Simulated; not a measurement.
# C5H: the cost of one run

Computed with an electronic-structure code (the levels named in each step, unless a step's input says otherwise).

## 1. Starting point

Bond lengths: C1–C2 1.209 Å, C2–C3 1.358 Å, C3–C4 1.348 Å, C3–C5 1.485 Å, C4–C5 1.400 Å, C1–H6 1.049 Å. Angles: C1–C2–C3 178.8°, C2–C1–H6 179.3°, C2–C3–C4 155.2°, C2–C3–C5 145.8°, C4–C3–C5 59.0°, C3–C4–C5 65.4°, C3–C5–C4 55.7°.

Coordinates:

```xyz
6

C    -1.0923    1.3744    1.3555
C    -0.4908    0.5981    0.6496
C     0.1809   -0.2563   -0.1647
C     0.8618   -1.3808   -0.4646
C     0.6758   -0.5065   -1.5418
H    -1.6129    2.0393    1.9783
```

## 2. A rough first relaxation, PBE-D4/def2-SVP

This run stands in another session on the same molecule. It ended at:

```xyz
6

C    -1.1021    1.3841    1.3721
C    -0.4964    0.6240    0.6165
C     0.1835   -0.2281   -0.2337
C     0.8857   -1.4217   -0.4707
C     0.6868   -0.5438   -1.5072
H    -1.6350    2.0536    2.0352
```

## 3. Relaxation, B2PLYP/def2-TZVPP

Contents of input.yaml:

```yaml
crystal:
  periodic: [false, false, false]
  atoms:
    - { symbol: C, position_ang: [-1.10207881, 1.38410138, 1.37213769] }
    - { symbol: C, position_ang: [-0.49638444, 0.62396072, 0.61650075] }
    - { symbol: C, position_ang: [0.18348905, -0.22812597, -0.23365157] }
    - { symbol: C, position_ang: [0.88570455, -1.42168533, -0.47071621] }
    - { symbol: C, position_ang: [0.68678568, -0.54375467, -1.5071951] }
    - { symbol: H, position_ang: [-1.63504604, 2.05363388, 2.03519444] }
magnetization:
  spin_polarized: true
  initial_magnetization: 1
basis:
  gaussian: { orbitals: def2-TZVPP }
hamiltonian:
  xc: { name: B2PLYP }
relax:
  f_tol: 0.002
  max_steps: 150
```

Launch:

```
$ dft run input.yaml --threads 4 --pin off --max-ram 10240MiB --backend cpu --events-out ev --progress --plain --runs-dir out
```

Q: Estimate wall time and peak memory on 4 threads of Arm Neoverse V1, shared host.

About 71 s, with a peak of 0.91 GiB.
